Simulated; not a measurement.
Reaction: C3H5 (SMILES [CH2]C=C, doublet) → C3H5 (SMILES C=[C]C, doublet)
Each species at its own B3LYP-D3(BJ)/def2-TZVP minimum.

Total energies in hartree. UHF or UKS for unpaired electrons; spin-orbit terms are left out. Cores are frozen in correlated methods. No relativity. The UHF reference of C3H5 ([CH2]C=C, doublet) is spin-contaminated (<S^2> up to 0.20 over the pure value in the sets run). The UHF reference of C3H5 (C=[C]C, doublet) is spin-contaminated (<S^2> up to 0.16 over the pure value in the sets run).

| species | HF/cc-pVTZ | CCSD(T)/cc-pVTZ | HF/cc-pVQZ | CCSD(T)/cc-pVQZ | CCSD(T)/cc-pVDZ | CCSDT(Q)/cc-pVDZ |
|---|---|---|---|---|---|---|
| 1: C3H5 (SMILES [CH2]C=C, doublet) | -116.51146 | -117.03223 | -116.51898 | -117.06590 | -116.91163 | -116.91406 |
| 2: C3H5 (SMILES C=[C]C, doublet) | -116.47640 | -117.00030 | -116.48391 | -117.03389 | -116.88025 | -116.88255 |

Question: Work out the isomerisation energy (enthalpy at 298 K, B3LYP-D3(BJ) rigid-rotor harmonic-oscillator terms) in kcal/mol: take Hartree-Fock from cc-pVQZ, extrapolate the CCSD(T) correlation energy as X^-3 (X = 3, 4), and add CCSDT(Q) - CCSD(T) in cc-pVDZ. The further terms named in the bracket sum to -0.00033 hartree. 1 hartree = 627.51 kcal/mol.

Answer: 
Species 1: correlation (64·(-0.54692) - 27·(-0.52077))/37 = -0.56600; step -0.00243; E1 = -116.51898 + (-0.56600) + (-0.00243) = -117.08741
Species 2: correlation (64·(-0.54998) - 27·(-0.52390))/37 = -0.56901; step -0.00230; E2 = -116.48391 + (-0.56901) + (-0.00230) = -117.05522
-1·E1 +1·E2 -0.00033 = 0.03186 hartree = 20.0 kcal/mol.
